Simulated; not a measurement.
# BH3N: ladder of basis sets, by script

Aim: a ladder of basis sets, for BH3N, run from a script.

All numbers are computed with the Python package of the program. The levels of theory stand in the script.

## (1) Starting point

Bond lengths: B1–N2 1.572 Å, B1–H3 1.132 Å, N2–H4 0.966 Å, N2–H5 1.037 Å. Angles: B1–N2–H4 107.6°, B1–N2–H5 108.3°, H4–N2–H5 107.9°, N2–B1–H3 117.8°.

The script holds or builds the structure itself.

## (2) The script

File basis_bh3n.py:

```python
'''How the energy of BH3N converges with the basis.'''

import dft


def main() -> None:
    geometry = (
        dft.Crystal.molecule()
        .atom('B', [0.6206, -0.3719, 0.6725])
        .atom('N', [-0.0912, 0.3544, -0.5259])
        .atom('H', [0.6064, -1.5041, 0.6884])
        .atom('H', [-1.0152, 0.0723, -0.531])
        .atom('H', [-0.0708, 1.3756, -0.3455])
    )

    calculation = (
        geometry.calculation()
        .correlation('CCSD(T)')
        .spin('collinear', total=1)
    )

    energies = {}
    for basis in ['cc-pVDZ', 'cc-pVTZ']:
        summary = calculation.basis(gaussian=basis).run(threads=1, backend='cpu').report
        size = summary['n_frozen'] + summary['n_occupied'][0] + summary['n_virtual'][0]
        energies[basis] = (summary['reference_energy_ev'] / 27.211386246, summary['free_energy_ev'] / 27.211386246)
        print(f'{basis:14s} {size:4d} orbitals  reference {energies[basis][0]:14.6f} Ha  total {energies[basis][1]:14.6f} Ha')

    # correlation energy at the basis limit from E(X) = E + A / X^3
    small, large = (energies[b][1] - energies[b][0] for b in ('cc-pVDZ', 'cc-pVTZ'))
    limit = (3 ** 3 * large - 2 ** 3 * small) / (3 ** 3 - 2 ** 3)
    print(f'correlation energy: {small:.6f} and {large:.6f} Ha, extrapolated {limit:.6f} Ha')
    print(f'share caught by the larger set: {100 * large / limit:.1f} %')


if __name__ == '__main__':
    main()
```

## (3) What the engine is handed

The package turns the script's settings into the engine's input (first run):

```yaml
crystal:
  periodic: [false, false, false]
  atoms:
    - { symbol: B, position_ang: [0.6206, -0.3719, 0.6725] }
    - { symbol: "N", position_ang: [-0.0912, 0.3544, -0.5259] }
    - { symbol: H, position_ang: [0.6064, -1.5041, 0.6884] }
    - { symbol: H, position_ang: [-1.0152, 0.0723, -0.531] }
    - { symbol: H, position_ang: [-0.0708, 1.3756, -0.3455] }
basis:
  gaussian:
    orbitals: cc-pVDZ
magnetization:
  spin_polarized: true
  initial_magnetization: 1.0
correlation:
  method: ccsd_t
```

## (4) The run

Command:

```sh
python basis_bh3n.py
```

The program printed:

```text
cc-pVDZ          43 orbitals  reference     -80.824618 Ha  total     -81.096300 Ha
cc-pVTZ         102 orbitals  reference     -80.850255 Ha  total     -81.180113 Ha
correlation energy: -0.271682 and -0.329858 Ha, extrapolated -0.354354 Ha
share caught by the larger set: 93.1 %
```

It took 18 s on 1 thread of Arm Neoverse V1, shared host; peak memory 0.74 GiB.

## (5) Inputs of later runs

The engine's inputs for the other runs:

Run 2, against run 1:

```diff
@@ -11 +11 @@
-    orbitals: cc-pVDZ
+    orbitals: cc-pVTZ
```

## (6) Run by run

The 2 runs, in the order started:

```csv
run,basis,energy (eV),<S²>,iterations in all,CPU time (s)
1,cc-pVDZ,-2206.7427,0.75,65,1.7
2,cc-pVTZ,-2209.0234,0.75,69,16
```

Correlation energies (total less mean field):

```csv
basis,correlation (eV),share of the last,miss against the last (eV),CPU time (s)
cc-pVDZ,-7.393,82.4 %,+1.583,1.7
cc-pVTZ,-8.976,100.0 %,+0.000,16
```

## (7) What came out

| quantity | value |
| --- | --- |
| extrapolated correlation energy | -0.354354 Ha |
| runs compared | 2 |
| correlation energy, last run | -8.976 eV |

Against cc-pVDZ: cc-pVTZ -83.8 mHa. The last step alone is -83.81 mHa. From the first set to the last the time grows from 1.7 to 16.2 s. The drop along the ladder measures the basis error, and is no property of the molecule. The geometry is a force-field or estimated start, not a minimum of this method, and the last set is no limit. Much of the fall in a total is atomic energy, which cancels in bond and reaction energies. The species is open-shell (spin multiplicity 2). Inner cores stay frozen, so this is valence correlation. An extrapolation from small basis sets is rough.
